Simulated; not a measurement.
Loss of C2H2: C2H2O3S → SO3 + C2H2

Species: C2H2O3S `C#CS(=O)(=O)O`, singlet; SO3 (sulfur trioxide) `O=S(=O)=O`, singlet; C2H2 (acetylene) `C#C`, singlet. 

Shapes, held fixed at every level: PBE0-D4/def2-TZVP. Flexible molecules stand in one conformer, not always the lowest. Programs: an electronic-structure code. The zero-point and thermal change to 298 K, harmonic and unscaled (PBE0-D4/def2-TZVP), is -8.9 kJ/mol.

(1) Estimate ΔH(298 K) of this reaction.

## Answers

(1) The highest level, CCSD(T)/CBS estimate, gives ΔH(298 K) = +62.6 kJ/mol; the levels span +40.5 to +68.0. The column of differences is taken from that level and isn't an error. No measured value is set beside it here. The CBS estimate extrapolates MP2 from def2-TZVPP and def2-QZVPP and adds CCSD(T) − MP2 in the triple-zeta set, cores frozen.

| level | kind | ΔH(298 K) (kJ/mol) | less CCSD(T)/CBS estimate |
| --- | --- | --- | --- |
| HF/def2-SVP | Hartree–Fock | +68.0 | +5.4 |
| HF/def2-TZVPP | Hartree–Fock | +56.1 | -6.5 |
| PBE-D4/def2-TZVPP | GGA | +56.3 | -6.3 |
| B3LYP-D4/def2-TZVPP | global hybrid | +54.2 | -8.4 |
| MP2/def2-SVP | perturbation theory | +40.5 | -22.1 |
| MP2/def2-TZVPP | perturbation theory | +54.5 | -8.1 |
| CCSD(T)/def2-TZVPP | coupled cluster or CI | +53.3 | -9.3 |
| CCSD(T)/CBS estimate | coupled cluster or CI | +62.6 | 0.0 |

Timing: 15 of the runs behind this (inputs of 4 to 8 atoms) needed 0.25 s to 2 min of wall time each (median 2 s), on 2 to 4 threads of AMD EPYC 7R43 or Arm Neoverse V1 (where recorded). Some hosts were shared with other jobs. The program was a development build.
